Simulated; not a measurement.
# C4H5NS: relaxing the atoms, harmonic vibrations, saddle search and single point

Aim: for C4H5NS, 7 runs in a chain (relaxing the atoms, harmonic vibrations, saddle search and single point).

Program: an electronic-structure code. Level of theory: DFT B3LYP+D3(BJ), Gaussian basis cc-pV(T+d)Z. These are calculated values, not measurements.

## 1. The structure to begin with

Bond lengths: C1–C2 1.488 Å, C2–N3 1.316 Å, N3–C4 1.381 Å, C4–C5 1.378 Å, C2–S6 1.721 Å, C5–S6 1.713 Å, C1–H7 1.095 Å, C1–H8 1.095 Å, C1–H9 1.095 Å, C4–H10 1.083 Å, C5–H11 1.080 Å. Angles (14 of 17 angles, heavy atoms first): C1–C2–N3 124.5°, C1–C2–S6 120.0°, N3–C2–S6 115.5°, C2–N3–C4 109.6°, N3–C4–C5 115.6°, C4–C5–S6 109.7°, C2–S6–C5 89.6°, C2–C1–H7 110.8°, C2–C1–H8 110.4°, C2–C1–H9 110.8°, N3–C4–H10 119.2°, C5–C4–H10 125.2°, C4–C5–H11 128.6°, S6–C5–H11 121.7°.

Coordinates:

```xyz
11

C    -1.9439   -0.0742   -0.0378
C    -0.4578   -0.0111   -0.0052
N     0.3384   -0.9158   -0.5347
C     1.6546   -0.5542   -0.3276
C     1.8473    0.6245    0.3588
S     0.3305    1.3112    0.7633
H    -2.3547   -0.1036    0.9764
H    -2.2769   -0.9756   -0.5623
H    -2.3590    0.7927   -0.5615
H     2.4440   -1.1940   -0.7027
H     2.7775    1.0999    0.6333
```

## 2. Relaxing the atoms: C4H5NS

input.yaml reads:

```yaml
relax:
  f_tol: 0.001
  max_steps: 200
crystal:
  periodic: [false, false, false]
  atoms:
    - { symbol: C, position_ang: [-1.94393, -0.07419, -0.0378] }
    - { symbol: C, position_ang: [-0.45781, -0.01105, -0.00516] }
    - { symbol: "N", position_ang: [0.33836, -0.91579, -0.53472] }
    - { symbol: C, position_ang: [1.65464, -0.55417, -0.32763] }
    - { symbol: C, position_ang: [1.84732, 0.62449, 0.35882] }
    - { symbol: S, position_ang: [0.33051, 1.31121, 0.76332] }
    - { symbol: H, position_ang: [-2.35473, -0.10359, 0.97636] }
    - { symbol: H, position_ang: [-2.27685, -0.97561, -0.56227] }
    - { symbol: H, position_ang: [-2.35903, 0.79275, -0.56149] }
    - { symbol: H, position_ang: [2.444, -1.19397, -0.70274] }
    - { symbol: H, position_ang: [2.77751, 1.09991, 0.63332] }
basis:
  gaussian: { orbitals: "cc-pV(T+d)Z.json" }
hamiltonian:
  xc: { name: B3LYP }
  dispersion: d3bj
accuracy: high
output:
  orbitals: {}
```

Launch:

```sh
dft run input.yaml --threads 4 --pin off --max-ram 16384MiB --backend cpu --events-out ev --progress --plain --runs-dir out
```

What it wrote (excerpt; [...] marks lines left out):

```text
Warning: RAYON_NUM_THREADS=4 ignored (pool sized by the plan → 4); use --threads N
[...]
Functional definition: B3LYP
[...]
5063 factors; integrals over basis functions are off by at most 2.3e-9 eV
[...]
mean field -16557.67138115 eV, -608.4832000644 hartree, gradient 7.6e-8 eV, S^2 0.000000; 0 other end points of the search recorded, 0 dependent functions left out
[...]
reference -16557.67142466 eV, -608.4832016634 hartree; 26, 26 occupied and 233, 233 virtual orbitals, 5063 factors
relax step   1: F+E_penalty+E_count = -16558.18094479 eV  Δ(F+E_penalty+E_count) = +0.000e0 eV  max|allowed force component| = 8.610e-1 eV/Å  Δτ_max = 0.0000 Å  (35 SCF iters, accepted)
[...]
relax step   6: F+E_penalty+E_count = -16558.21990545 eV  Δ(F+E_penalty+E_count) = -4.900e-6 eV  max|allowed force component| = 1.501e-3 eV/Å  Δτ_max = 0.0010 Å  (34 SCF iters, accepted)
[...]
relax step   7: F+E_penalty+E_count = -16558.21990569 eV  Δ(F+E_penalty+E_count) = -2.361e-7 eV  max|allowed force component| = 7.512e-4 eV/Å  Δτ_max = 0.0002 Å  (31 SCF iters, accepted)
5063 factors; integrals over basis functions are off by at most 2.3e-9 eV
[...]
mean field -16557.71217796 eV, -608.4846993196 hartree, gradient 8.2e-8 eV, S^2 0.000000; 1 other end points of the search recorded, 0 dependent functions left out
[...]
reference -16557.71222133 eV, -608.4847009134 hartree; 26, 26 occupied and 233, 233 virtual orbitals, 5063 factors
Total energy: -16558.21994906 eV, -608.5033595633 hartree
Atom 0 at    -1.957659    -0.081860    -0.042221 Å, force    -0.000105    -0.000140    -0.000064 eV/Å
Atom 1 at    -0.468372     0.001874     0.002407 Å, force    -0.000464     0.000655    -0.000260 eV/Å
Atom 2 at     0.332670    -0.880633    -0.514231 Å, force     0.000512    -0.000513    -0.000222 eV/Å
Atom 3 at     1.649005    -0.542387    -0.320780 Å, force     0.000178    -0.000039     0.000598 eV/Å
Atom 4 at     1.868337     0.616340     0.354061 Å, force     0.000646     0.000121    -0.000701 eV/Å
Atom 5 at     0.360547     1.332073     0.775284 Å, force    -0.000550    -0.000023     0.000751 eV/Å
Atom 6 at    -2.385369    -0.112069     0.960767 Å, force    -0.000068     0.000043     0.000022 eV/Å
Atom 7 at    -2.237103    -0.990038    -0.570753 Å, force     0.000161     0.000102     0.000051 eV/Å
Atom 8 at    -2.389633     0.774900    -0.561061 Å, force    -0.000080     0.000041     0.000024 eV/Å
Atom 9 at     2.421961    -1.192096    -0.701627 Å, force    -0.000116    -0.000269    -0.000121 eV/Å
Atom 10 at     2.805605     1.073888     0.618164 Å, force    -0.000114     0.000021    -0.000078 eV/Å
Dipole moment:    -0.013968     0.208994     0.121846 e Å
```

Wall time 3.4 min (4 threads of Intel Xeon, shared host); peak memory 2.4 GiB.

The steps of the relaxation:

```
step  E - E(step 1) (eV)  largest force component (eV/Å)
   1              0.0000                          0.8610
   2             -0.0309                          0.4532
   3             -0.0385                          0.0912
   4             -0.0389                          0.0298
   5             -0.0390                          0.0069
   6             -0.0390                          0.0015
   7             -0.0390                          0.0008
```

Step 1 is the start.

Before: Bond lengths: C1–C2 1.488 Å, C2–N3 1.316 Å, N3–C4 1.381 Å, C4–C5 1.378 Å, C2–S6 1.721 Å, C5–S6 1.713 Å, C1–H7 1.095 Å, C1–H8 1.095 Å, C1–H9 1.095 Å, C4–H10 1.083 Å, C5–H11 1.080 Å. Angles (14 of 17 angles, heavy atoms first): C1–C2–N3 124.5°, C1–C2–S6 120.0°, N3–C2–S6 115.5°, C2–N3–C4 109.6°, N3–C4–C5 115.6°, C4–C5–S6 109.7°, C2–S6–C5 89.6°, C2–C1–H7 110.8°, C2–C1–H8 110.4°, C2–C1–H9 110.8°, N3–C4–H10 119.2°, C5–C4–H10 125.2°, C4–C5–H11 128.6°, S6–C5–H11 121.7°.

After: Bond lengths: C1–C2 1.492 Å, C2–N3 1.299 Å, N3–C4 1.373 Å, C4–C5 1.359 Å, C2–S6 1.748 Å, C5–S6 1.721 Å, C1–H7 1.091 Å, C1–H8 1.087 Å, C1–H9 1.091 Å, C4–H10 1.079 Å, C5–H11 1.076 Å. Angles (14 of 17 angles, heavy atoms first): C1–C2–N3 124.4°, C1–C2–S6 122.0°, N3–C2–S6 113.6°, C2–N3–C4 111.6°, N3–C4–C5 115.8°, C4–C5–S6 109.6°, C2–S6–C5 89.5°, C2–C1–H7 111.4°, C2–C1–H8 108.5°, C2–C1–H9 111.4°, N3–C4–H10 119.3°, C5–C4–H10 125.0°, C4–C5–H11 128.7°, S6–C5–H11 121.7°.

## 3. Harmonic vibrations

It takes the final geometry of step 2.

input.yaml reads:

```yaml
crystal:
  periodic: [false, false, false]
  atoms:
    - { symbol: C, position_ang: [-1.95765855, -0.08186042, -0.04222138] }
    - { symbol: C, position_ang: [-0.46837237, 0.00187381, 0.00240686] }
    - { symbol: "N", position_ang: [0.33267046, -0.88063277, -0.51423062] }
    - { symbol: C, position_ang: [1.64900547, -0.54238746, -0.32078031] }
    - { symbol: C, position_ang: [1.86833655, 0.61633984, 0.35406128] }
    - { symbol: S, position_ang: [0.36054707, 1.33207266, 0.77528358] }
    - { symbol: H, position_ang: [-2.38536854, -0.1120692, 0.96076731] }
    - { symbol: H, position_ang: [-2.23710337, -0.99003812, -0.57075267] }
    - { symbol: H, position_ang: [-2.38963305, 0.7748999, -0.561061] }
    - { symbol: H, position_ang: [2.42196134, -1.19209608, -0.70162677] }
    - { symbol: H, position_ang: [2.80560498, 1.07388782, 0.61816372] }
basis:
  gaussian: { orbitals: "cc-pV(T+d)Z.json" }
hamiltonian:
  xc: { name: B3LYP }
  dispersion: d3bj
accuracy: high
phonons: {}
```

Launch:

```sh
dft run input.yaml --threads 4 --pin off --max-ram 16384MiB --backend cpu --events-out ev --progress --plain --runs-dir out
```

What it wrote (excerpt; [...] marks lines left out):

```text
Warning: RAYON_NUM_THREADS=4 ignored (pool sized by the plan → 4); use --threads N
[...]
Functional definition: B3LYP
[...]
5059 factors; integrals over basis functions are off by at most 2.2e-9 eV
[...]
mean field -16557.71217798 eV, -608.4846993203 hartree, gradient 8.8e-8 eV, S^2 0.000000; 0 other end points of the search recorded, 0 dependent functions left out
[...]
reference -16557.71222142 eV, -608.4847009166 hartree; 26, 26 occupied and 233, 233 virtual orbitals, 5059 factors
[...]
5059 factors; integrals over basis functions are off by at most 2.2e-9 eV
[...]
mean field -16557.71197150 eV, -608.4846917323 hartree, gradient 1.0e-8 eV, S^2 0.000000; 0 other end points of the search recorded, 0 dependent functions left out
[...]
reference -16557.71201493 eV, -608.4846933284 hartree; 26, 26 occupied and 233, 233 virtual orbitals, 5059 factors
[...]
5059 factors; integrals over basis functions are off by at most 2.2e-9 eV
mean field -16557.71219308 eV, -608.4846998753 hartree, gradient 1.7e-8 eV, S^2 0.000000; 0 other end points of the search recorded, 0 dependent functions left out
[...]
reference -16557.71223652 eV, -608.4847014716 hartree; 26, 26 occupied and 233, 233 virtual orbitals, 5059 factors
[...]
5059 factors; integrals over basis functions are off by at most 2.2e-9 eV
mean field -16557.71200564 eV, -608.4846929871 hartree, gradient 1.6e-8 eV, S^2 0.000000; 0 other end points of the search recorded, 0 dependent functions left out
[...]
reference -16557.71204908 eV, -608.4846945835 hartree; 26, 26 occupied and 233, 233 virtual orbitals, 5059 factors
[...]
5059 factors; integrals over basis functions are off by at most 2.2e-9 eV
[...]
mean field -16557.71208669 eV, -608.4846959656 hartree, gradient 2.6e-8 eV, S^2 0.000000; 0 other end points of the search recorded, 0 dependent functions left out
[...]
reference -16557.71213013 eV, -608.4846975620 hartree; 26, 26 occupied and 233, 233 virtual orbitals, 5059 factors
```

## 4. More of the same log: min-vib

The log, continued (excerpt; [...] marks lines left out):

```text
[...]
5059 factors; integrals over basis functions are off by at most 2.2e-9 eV
mean field -16557.71213304 eV, -608.4846976687 hartree, gradient 2.5e-8 eV, S^2 0.000000; 0 other end points of the search recorded, 0 dependent functions left out
[...]
reference -16557.71217647 eV, -608.4846992650 hartree; 26, 26 occupied and 233, 233 virtual orbitals, 5059 factors
[...]
5059 factors; integrals over basis functions are off by at most 2.2e-9 eV
mean field -16557.71213446 eV, -608.4846977210 hartree, gradient 1.6e-8 eV, S^2 0.000000; 0 other end points of the search recorded, 0 dependent functions left out
[...]
reference -16557.71217790 eV, -608.4846993173 hartree; 26, 26 occupied and 233, 233 virtual orbitals, 5059 factors
[...]
5059 factors; integrals over basis functions are off by at most 2.2e-9 eV
[...]
Atom 4 at     1.868337     0.616340     0.354061 Å, force     0.000648     0.000118    -0.000703 eV/Å
Atom 5 at     0.360547     1.332073     0.775284 Å, force    -0.000547    -0.000027     0.000749 eV/Å
Atom 6 at    -2.385369    -0.112069     0.960767 Å, force    -0.000066     0.000042     0.000023 eV/Å
Atom 7 at    -2.237103    -0.990038    -0.570753 Å, force     0.000160     0.000101     0.000051 eV/Å
Atom 8 at    -2.389633     0.774900    -0.561061 Å, force    -0.000078     0.000041     0.000022 eV/Å
Atom 9 at     2.421961    -1.192096    -0.701627 Å, force    -0.000115    -0.000267    -0.000121 eV/Å
Atom 10 at     2.805605     1.073888     0.618164 Å, force    -0.000114     0.000023    -0.000077 eV/Å
Dipole moment:    -0.013969     0.208994     0.121846 e Å
Vibrations: 33.87 242.27 319.54 503.00 573.55 620.59 633.83 735.34 767.39 882.17 910.21 983.10 1055.30 1080.05 1176.32 1201.53 1344.68 1411.42 1470.14 1481.59 1487.52 1556.75 3037.75 3086.91 3131.52 3212.00 3256.73 cm⁻¹, zero-point energy 2.243810 eV
```

Wall time 25 min (4 threads of Intel Xeon, shared host); peak memory 2.4 GiB.

Harmonic frequencies from the force constants, with rigid motions projected out (i: imaginary):

```csv
mode,cm⁻¹
1,34
2,242
3,320
4,503
5,574
6,621
7,634
8,735
9,768
10,883
11,910
12,983
13,1056
14,1080
15,1177
16,1202
17,1345
18,1412
19,1471
20,1482
21,1488
22,1557
23,3038
24,3087
25,3132
26,3212
27,3257
```

## 5. Saddle search

It takes the final geometry of step 2: a group of atoms is turned.

input.yaml, as its differences from that of step 3:

```diff
@@ -9,5 +9,5 @@
     - { symbol: S, position_ang: [0.36054707, 1.33207266, 0.77528358] }
-    - { symbol: H, position_ang: [-2.38536854, -0.1120692, 0.96076731] }
-    - { symbol: H, position_ang: [-2.23710337, -0.99003812, -0.57075267] }
-    - { symbol: H, position_ang: [-2.38963305, 0.7748999, -0.561061] }
+    - { symbol: H, position_ang: [-2.4199035, 0.76978725, 0.45863844] }
+    - { symbol: H, position_ang: [-2.26769102, -0.99520445, 0.45967904] }
+    - { symbol: H, position_ang: [-2.32511291, -0.10189293, -1.06906643] }
     - { symbol: H, position_ang: [2.42196134, -1.19209608, -0.70162677] }
@@ -20,2 +20,15 @@
 accuracy: high
-phonons: {}
+saddle:
+  mode_guess:
+    - [0.0, 0.0, 0.0]
+    - [0.0, 0.0, 0.0]
+    - [0.0, 0.0, 0.0]
+    - [0.0, 0.0, 0.0]
+    - [0.0, 0.0, 0.0]
+    - [0.0, 0.0, 0.0]
+    - [-0.00286, 0.52216, -0.87972]
+    - [-0.04115, 0.50832, 0.89007]
+    - [0.04333, -1.02209, 0.00435]
+    - [0.0, 0.0, 0.0]
+    - [0.0, 0.0, 0.0]
+  f_tol: 0.001
```

Launch:

```sh
dft run input.yaml --threads 4 --pin off --max-ram 16384MiB --backend cpu --events-out ev --progress --plain --runs-dir out
```

What it wrote:

```text
Warning: RAYON_NUM_THREADS=4 ignored (pool sized by the plan → 4); use --threads N
Engine: dft, x86_64-unknown-linux-gnu
Functional definition: B3LYP
  parameter a0 = 0.2
  parameter ax = 0.72
  parameter ac = 0.81
  exchange = (1 - a0 - ax)*slater_x + ax*b88_x + a0*exact_x
  correlation = (1 - ac)*vwn_rpa_c + ac*lyp_c
5059 factors; integrals over basis functions are off by at most 2.2e-9 eV
mean field evaluation 1: about -16543.7826 eV, gradient 7.7e1 eV
mean field evaluation 2: about -16489.0811 eV, gradient 1.6e2 eV
mean field evaluation 4: about -16556.9591 eV, gradient 1.7e1 eV
mean field evaluation 8: about -16557.7011 eV, gradient 8.4e-1 eV
mean field evaluation 16: about -16557.7028 eV, gradient 2.9e-4 eV
mean field -16557.70279310 eV, -608.4843544325 hartree, gradient 2.3e-8 eV, S^2 0.000000; 0 other end points of the search recorded, 0 dependent functions left out
[... 5 lines left out ...]
mean field -16557.70271473 eV, -608.4843515522 hartree, gradient 2.8e-8 eV, S^2 0.000000; 0 other end points of the search recorded, 0 dependent functions left out
[... 4 lines left out ...]
mean field -16557.70332500 eV, -608.4843739794 hartree, gradient 2.6e-8 eV, S^2 0.000000; 0 other end points of the search recorded, 0 dependent functions left out
[... 4 lines left out ...]
mean field -16557.70499653 eV, -608.4844354069 hartree, gradient 1.2e-8 eV, S^2 0.000000; 0 other end points of the search recorded, 0 dependent functions left out
[... from here on, the SCF cycles and remarks between the steps are left out, and one step in 2 is shown ...]
saddle step   1: F+E_penalty+E_count = -16558.21034813 eV  max|allowed force component| = 1.864e-1 eV/Å  curvature = +0.0003 eV/Å²  mode residual = 4.62e-1 eV/Å²  Δτ_max = 0.0000 Å  (1 rotations, 4 force calls, 108 SCF iters)  cluster: 3 rotations left out, max|force component along them| = 1.721e-11 eV/Å
saddle step   2: F+E_penalty+E_count = -16558.21427730 eV  max|allowed force component| = 5.366e-2 eV/Å  curvature = +0.0018 eV/Å²  mode residual = 4.12e-1 eV/Å²  Δτ_max = 0.0339 Å  (1 rotations, 4 force calls, 123 SCF iters)  cluster: 3 rotations left out, max|force component along them| = 2.656e-11 eV/Å
saddle step   4: F+E_penalty+E_count = -16558.21461734 eV  max|allowed force component| = 2.755e-2 eV/Å  curvature = -0.0086 eV/Å²  mode residual = 2.52e-1 eV/Å²  Δτ_max = 0.0080 Å  (1 rotations, 4 force calls, 110 SCF iters)  cluster: 3 rotations left out, max|force component along them| = 3.822e-10 eV/Å
saddle step   6: F+E_penalty+E_count = -16558.21467888 eV  max|allowed force component| = 1.482e-2 eV/Å  curvature = -0.0104 eV/Å²  mode residual = 2.28e-1 eV/Å²  Δτ_max = 0.0049 Å  (1 rotations, 4 force calls, 110 SCF iters)  cluster: 3 rotations left out, max|force component along them| = 1.979e-10 eV/Å
saddle step   8: F+E_penalty+E_count = -16558.21470904 eV  max|allowed force component| = 7.722e-3 eV/Å  curvature = -0.0119 eV/Å²  mode residual = 1.83e-1 eV/Å²  Δτ_max = 0.0026 Å  (1 rotations, 4 force calls, 109 SCF iters)  cluster: 3 rotations left out, max|force component along them| = 1.950e-10 eV/Å
saddle step  10: F+E_penalty+E_count = -16558.21472474 eV  max|allowed force component| = 4.436e-3 eV/Å  curvature = -0.0128 eV/Å²  mode residual = 1.33e-1 eV/Å²  Δτ_max = 0.0011 Å  (1 rotations, 4 force calls, 107 SCF iters)  cluster: 3 rotations left out, max|force component along them| = 2.259e-10 eV/Å
saddle step  12: F+E_penalty+E_count = -16558.21473234 eV  max|allowed force component| = 2.621e-3 eV/Å  curvature = -0.0133 eV/Å²  mode residual = 9.67e-2 eV/Å²  Δτ_max = 0.0010 Å  (1 rotations, 4 force calls, 106 SCF iters)  cluster: 3 rotations left out, max|force component along them| = 1.863e-10 eV/Å
saddle step  14: F+E_penalty+E_count = -16558.21473572 eV  max|allowed force component| = 1.536e-3 eV/Å  curvature = -0.0134 eV/Å²  mode residual = 9.10e-2 eV/Å²  Δτ_max = 0.0011 Å  (1 rotations, 4 force calls, 115 SCF iters)  cluster: 3 rotations left out, max|force component along them| = 1.387e-10 eV/Å
saddle step  16: F+E_penalty+E_count = -16558.21473719 eV  max|allowed force component| = 1.053e-3 eV/Å  curvature = -0.0135 eV/Å²  mode residual = 8.52e-2 eV/Å²  Δτ_max = 0.0009 Å  (1 rotations, 4 force calls, 104 SCF iters)  cluster: 3 rotations left out, max|force component along them| = 2.134e-9 eV/Å
saddle step  18: F+E_penalty+E_count = -16558.21473783 eV  max|allowed force component| = 7.753e-4 eV/Å  curvature = -0.0133 eV/Å²  mode residual = 9.45e-2 eV/Å²  Δτ_max = 0.0006 Å  (20 rotations, 26 force calls, 659 SCF iters)  cluster: 3 rotations left out, max|force component along them| = 1.743e-9 eV/Å
[...]
Error: the saddle search stopped after 18 steps at a force within `saddle.f_tol`, on a geometry that it can call neither a saddle nor a minimum. The deciding curvature is -0.013 ± 0.073 eV/Å² (`saddle.curvature_tol` = 5.0e-2) with a residual of 9.45e-2 eV/Å² (`saddle.rotation.residual_tol` = 1.0e-1); the other curvature read beside it is +0.017 ± 0.073 eV/Å². A curvature within its tolerance of zero comes of noisy forces (tighten `saddle.dr2_threshold` and, under a hybrid functional on plane waves, `saddle.exx_energy_threshold`; in a Gaussian basis set `accuracy: high`), of a flat stretch of a valley (tighten `saddle.f_tol`), or of solves that end off the electron count, as they can under `cold` smearing where the levels leave a gap (set `scf.occupations.method` to `fixed`, `gaussian`, `fermi_dirac` or, not under a hybrid functional, `methfessel_paxton`). For a residual above its tolerance raise `saddle.rotation.max_rotations` and `saddle.rotation.max_unguided_rotations`, or loosen `saddle.rotation.residual_tol` where the forces' noise keeps it out of reach. The ± is a reading's asymmetry, taken as the error of a positive curvature. Such a curvature stays undecided where it or the other curvature read, less its own ±, is not over `saddle.curvature_tol`. A negative one must be confirmed at half of `saddle.amplitude`, with the atoms moved between the exchange–correlation grid's points (not under `hamiltonian.xc: hf`) and by an estimate at the nearby stationary point. Where `saddle.amplitude` is far under its default, raise it towards the default first. Otherwise see `saddle.amplitude`. From 17 of its steps this search moved with no negative curvature along its mode to follow. A search started from a geometry of this one does not count those moves and, where it converges, warns only of its own. With `saddle.order_check` unset, a search from the last step can check the order less strictly than this one. `saddle.order_check: true` asks for the full check and warns where it cannot tell
F+E_penalty+E_count at the last step = -16558.21473783 eV
to start another search from the last step: its geometry and its mode (saddle.mode_guess, Cartesian), with saddle.order_check: true (the message says why):
  atoms:
    - { symbol: C, position_ang: [-1.95685544, -0.08005268, -0.03468752] }
    - { symbol: C, position_ang: [-0.46651790, 0.00201319, 0.00500315] }
    - { symbol: N, position_ang: [0.33361620, -0.88142283, -0.51265318] }
    - { symbol: C, position_ang: [1.64788343, -0.54216181, -0.32188862] }
    - { symbol: C, position_ang: [1.86846704, 0.61885614, 0.35216995] }
    - { symbol: S, position_ang: [0.36111477, 1.33066874, 0.77345237] }
    - { symbol: H, position_ang: [-2.41907357, 0.76892777, 0.46502697] }
    - { symbol: H, position_ang: [-2.29410017, -0.99599283, 0.45117797] }
    - { symbol: H, position_ang: [-2.30311309, -0.10649079, -1.06822693] }
    - { symbol: H, position_ang: [2.42173861, -1.19097300, -0.70287139] }
    - { symbol: H, position_ang: [2.80622764, 1.07651537, 0.61380465] }
  mode_guess:
    - [-0.00024241, 0.00001474, 0.00033703]
    - [0.00004122, 0.00737411, -0.01432852]
    - [-0.00039037, 0.10645133, -0.18454203]
    - [-0.00024417, 0.06693701, -0.11477637]
    - [0.00002089, -0.06400503, 0.10921880]
    - [0.00068982, -0.14274536, 0.24412164]
    - [-0.00176263, 0.24016438, -0.40940960]
    - [-0.03371205, 0.23804139, 0.43139601]
    - [0.03525264, -0.49152263, 0.00447969]
    - [-0.00005131, 0.14577589, -0.24986023]
    - [0.00039840, -0.10648581, 0.18336359]
  order_check: true
```

Run time: 34 min. Hardware: 4 threads of Intel Xeon, shared host; peak memory 2.4 GiB.

The run did not reach its result, so its numbers are not used.

(Part 1 of 2 ends here.)
